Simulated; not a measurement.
# Abstraction of Cl: CClF3 + C2HF2 → CF3 + C2HClF2

Species: CClF3 `FC(F)(F)Cl`, singlet; C2HF2 `[CH]=C(F)F`, doublet; CF3 (trifluoromethyl radical) `F[C](F)F`, doublet; C2HClF2 `FC(F)=CCl`, singlet. A radical takes Cl: the energy is the difference in strength between two C–Cl bonds in different surroundings.

Shapes, held fixed at every level: PBE0-D4/def2-TZVP. Programs: an electronic-structure code. The zero-point and thermal change to 298 K, harmonic and unscaled (PBE0-D4/def2-TZVP), is +5.1 kJ/mol.

| level | kind | ΔH(298 K) (kJ/mol) | core time (sum over the molecules) |
| --- | --- | --- | --- |
| HF/def2-SVP | Hartree–Fock | -19.7 | – |
| r2SCAN-D4/def2-TZVPP | meta-GGA | -32.5 | 32 s |
| BHLYP-D4/def2-TZVPP | global hybrid | -38.5 | 20 s |
| PBE0-D4/def2-TZVPP | global hybrid | -41.2 | 19 s |
| wB97M-V/def2-TZVPP | range-separated hybrid | -30.4 | 59 s |
| wB97X-V/def2-TZVPP | range-separated hybrid | -38.2 | 45 s |
| B2PLYP/def2-TZVPP | double hybrid | -41.1 | 33 s |

B2PLYP/def2-TZVPP gives ΔH(298 K) = -41.1 kJ/mol; the levels span -41.2 to -19.7. The median of the levels is -38.2. No measured value is set beside it here. Spin contamination: C2HF2 (⟨S²⟩ up to 0.90). Open shells run unrestricted unless RO is named. Core time is wall time times threads, on shared x86 and Arm servers, and rough.

Cost: 32 timed runs behind this (inputs of 4 to 6 atoms) needed 1 to 73 s of wall time each (median 3.4 s), on 2 to 4 threads of Intel Xeon Platinum 8488C (where recorded). For example: BHLYP-D4/def2-TZVPP single point (4 runs), 1.6 to 3.5 s each; PBE0-D4/def2-TZVP vibrational analysis (4 runs), 20 to 73 s each. This isn't a like-for-like benchmark. Some hosts were shared, so the times are rough. The program was a development build.
